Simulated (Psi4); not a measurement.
**BH2Cl (SMILES BCl) at CCSD(T)/def2-TZVP (ints tolerance 1e-10, sweep point 5)**

What is the vertical ionisation energy of BH2Cl at CCSD(T)/def2-TZVP (ints tolerance 1e-10, sweep point 5)? Input form: a Python script.

Program for the calculation: Psi4 1.11.

4 further runs of the same task are left out: 2 that didn't finish, 2 set aside as unsound or not needed.

## Step 1: The structure to begin with

BH2Cl has 4 atoms, charge 0, and is taken as a singlet. SMILES: `BCl`. The shape is that of a PBE0-D4/def2-TZVP optimisation.

Bond lengths: B1–Cl2 1.733 Å, B1–H3 1.190 Å, B1–H4 1.190 Å. Angles: Cl2–B1–H3 118.1°, Cl2–B1–H4 118.1°, H3–B1–H4 123.7°.

## Step 2: The energy at CCSD(T)/def2-TZVP (ints tolerance 1e-10, sweep point 5)

run.py reads:

```python
import psi4

psi4.set_memory('1600 MB')
psi4.set_num_threads(1)
psi4.core.set_output_file('psi4.out', False)

mol = psi4.geometry("""
0 1
B     -0.22053104     0.04100706    -0.14229638
Cl     2.57947616    -0.74700874     1.36287048
H     -2.09041504    -1.05730177     0.45429016
H     -0.16365028     1.64935296    -1.71322570
units bohr
symmetry c1
""")

psi4.set_options({
    'basis': 'def2-TZVP',
    'puream': True,
    'scf_type': 'direct',
    'num_frozen_docc': 6,
    'ints_tolerance': 1e-10,
    'maxiter': 60,
})

energy_value = psi4.energy("ccsd(t)")
print('E =', round(energy_value, 9))
```

Launch:

```console
$ python run.py
```

psi4.out:

```text
[...]
  Running in c1 symmetry.
[...]
  Nuclear repulsion =   37.783015980830257
[...]
  Multiplicity = 1
[...]
  Nalpha       = 12
  Nbeta        = 12
[...]
    Number of basis functions: 80
[...]
   @DF-RHF iter   1:  -485.37725799852007   -5.40882e-01   1.96861e-03 DIIS/ADIIS
[...]
   @RHF iter  15:  -485.39000793596858   -5.11591e-12   7.27576e-09 DIIS
[...]
    Orbital Energies [Eh]
    ---------------------
    Doubly Occupied:
       1A   -104.836739     2A    -10.566914     3A     -8.033611
       4A     -8.032758     5A     -8.032370     6A     -7.663904
       7A     -1.118525     8A     -0.706906     9A     -0.566365
      10A     -0.543270    11A     -0.488173    12A     -0.439372
[...]
  @RHF Final Energy:  -485.39000793596858
   => Energetics <=
    Nuclear Repulsion Energy =             37.7830159808302568
    One-Electron Energy =                -744.2882324861050165
    Two-Electron Energy =                 221.1152085693062475
    Total Energy =                       -485.3900079359685833
[...]
 Multipole Moments:
 ------------------------------------------------------------------------------------
     Multipole            Electronic (a.u.)      Nuclear  (a.u.)        Total (a.u.)
 ------------------------------------------------------------------------------------
 L = 1.  Multiply by 2.5417464519 to convert [e a0] to [Debye]
 Dipole X            :          1.9659821           -2.2620037           -0.2960216
 Dipole Y            :         -0.5531494            0.6365030            0.0833536
 Dipole Z            :          1.0566553           -1.2158337           -0.1591783
 Magnitude           :                                                    0.3462865
[...]
      * MP2 total energy                      = -485.676156513888543
[...]
      * CCSD total energy                     = -485.708138891931526
[...]
      * CCSD(T) total energy                  = -485.720319525080924
```

On the terminal:

```text
E = -485.720319525
```

It took 9 s on 1 thread of Intel Xeon 6975P-C (Granite Rapids), shared host; peak memory 0.53 GiB.

## Step 3: The doublet cation at the same level

run.py reads:

```python
import psi4

psi4.set_memory(1600000000)
psi4.set_num_threads(1)
psi4.core.set_output_file('run.log', False)

geom = psi4.geometry("""
1 2
B     -0.22053104     0.04100706    -0.14229638
Cl     2.57947616    -0.74700874     1.36287048
H     -2.09041504    -1.05730177     0.45429016
H     -0.16365028     1.64935296    -1.71322570
units bohr
symmetry c1
""")

psi4.set_options({
    'reference': 'uhf',
    'puream': True,
    'scf_type': 'direct',
    'num_frozen_docc': 6,
    'ints_tolerance': 1e-10,
    'maxiter': 150,
})

E, wfn = psi4.energy("ccsd(t)/def2-TZVP", return_wfn=True)
print(f'ccsd(t)/def2-TZVP energy: {E:.10f} Eh')
```

Launch:

```console
$ python run.py
```

run.log:

```text
[...]
  Running in c1 symmetry.
[...]
  Nuclear repulsion =   37.783015980830257
[...]
  Multiplicity = 2
[...]
  Nalpha       = 12
  Nbeta        = 11
[...]
    Number of basis functions: 80
[...]
   @DF-UHF iter   1:  -484.93950900186212   -1.03133e-01   2.52985e-03 ADIIS/DIIS
[...]
   @UHF iter  21:  -484.99684852738278   -6.59384e-12   9.66528e-09 DIIS
[...]
   @S^2 Observed:                7.652324602E-01
[...]
    Orbital Energies [Eh]
    ---------------------
    Alpha Occupied:
       1A   -105.242481     2A    -10.966665     3A     -8.451432
       4A     -8.428664     5A     -8.427971     6A     -7.931908
       7A     -1.509603     8A     -1.006829     9A     -0.926891
      10A     -0.846100    11A     -0.839963    12A     -0.769887
    Alpha Virtual:
      13A     -0.171423    14A     -0.063885    15A     -0.041627
      16A     -0.011901    17A      0.008969    18A      0.039184
      19A      0.059681    20A      0.065596    21A      0.161982
      22A      0.172809    23A      0.184744    24A      0.239612
      25A      0.239688    26A      0.290776    27A      0.368794
[...]
  @UHF Final Energy:  -484.99684852738278
   => Energetics <=
    Nuclear Repulsion Energy =             37.7830159808302568
    One-Electron Energy =                -736.0404228814127237
    Two-Electron Energy =                 213.2605583731997569
    Total Energy =                       -484.9968485273827810
  UHF NO Occupations:
  HONO-2 :   10  A 1.9977598
  HONO-1 :   11  A 1.9957299
[...]
 Multipole Moments:
 ------------------------------------------------------------------------------------
     Multipole            Electronic (a.u.)      Nuclear  (a.u.)        Total (a.u.)
 ------------------------------------------------------------------------------------
 L = 1.  Multiply by 2.5417464519 to convert [e a0] to [Debye]
 Dipole X            :          1.7983304           -2.2620037           -0.4636733
 Dipole Y            :         -0.5060162            0.6365030            0.1304868
 Dipole Z            :          0.9665839           -1.2158337           -0.2492498
 Magnitude           :                                                    0.5423515
[...]
      * MP2 total energy                      = -485.244960987336867
[...]
      * CCSD total energy                     = -485.286804599649543
[...]
      * CCSD(T) total energy                     = -485.298596194150434
```

On the terminal:

```text
ccsd(t)/def2-TZVP energy: -485.2985961942 Eh
```

Run time: 21 s. Hardware: 1 thread of Intel Xeon 6975P-C (Granite Rapids), shared host; peak memory 0.56 GiB.

## Step 4: What came out

Level: CCSD(T)/def2-TZVP (ints tolerance 1e-10, sweep point 5), 6 core orbitals frozen.

```
                                                                  quantity          value
                                               singlet BH2Cl: total energy  -485.72032 Eh
                        singlet BH2Cl: HOMO energy (Hartree–Fock orbitals)      -11.96 eV
                        singlet BH2Cl: LUMO energy (Hartree–Fock orbitals)        1.71 eV
                      singlet BH2Cl: HOMO–LUMO gap (Hartree–Fock orbitals)       13.67 eV
                singlet BH2Cl: correlation energy (6 core orbitals frozen)     -330.3 mEh
                                             singlet BH2Cl: (T) correction     -12.18 mEh
                                              singlet BH2Cl: T1 diagnostic          0.012
                                              doublet cation: total energy  -485.29860 Eh
doublet cation: HOMO energy (Hartree–Fock orbitals) (highest over α and β)      -20.95 eV
 doublet cation: LUMO energy (Hartree–Fock orbitals) (lowest over α and β)       -9.41 eV
               doublet cation: correlation energy (6 core orbitals frozen)     -301.7 mEh
                                            doublet cation: (T) correction     -11.79 mEh
                         doublet cation: ⟨S²⟩ of the reference determinant          0.765
                                             doublet cation: T1 diagnostic          0.062
                        vertical ionisation energy (to the doublet cation)      11.476 eV
```

Removing an electron at fixed nuclei costs 11.48 eV (265 kcal/mol). The triples (singlet BH2Cl) make up 3.7 % of the correlation energy. The T1 diagnostic (doublet cation) of 0.062 is above the customary mark for such species, so a single reference may not serve. The triples (doublet cation) make up 3.9 % of the correlation energy.
